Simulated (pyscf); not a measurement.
## Routes from cyclic H₁₀Si₅ (SMILES [SiH2]1[SiH2][SiH2][SiH2][SiH2]1)

Candidate steps break at most two bonds and form at most two. Each was searched with GFN2-xTB (tblite) first. Single points on ωB97X-D3(BJ)/def2-SVP structures (PySCF, gas phase). Energies: ωB97M-D3(BJ)/def2-TZVP, kcal/mol, from the reactant's lowest minimum found, singlet surface.

```csv
products,type,ΔE‡,ΔE,ΔG‡ 298 K,ΔG‡ 900 K,ν‡ (cm⁻¹)
cyclic H₈Si₅ (SMILES [SiH]1=[SiH][SiH2][SiH2][SiH2]1) + H₂,elimination,71.5,+45.7,69.4,70.4,1097i
cyclic H₈Si₅ (SMILES [Si]1[SiH2][SiH2][SiH2][SiH2]1) [singlet] + H₂,multi-bond step,74.7,+53.9,72.3,72.6,1026i
```

Plain bond fissions and candidates not yet searched are not listed, and one of them may be faster. Each barrier is that of the saddle found; lower ones may exist.
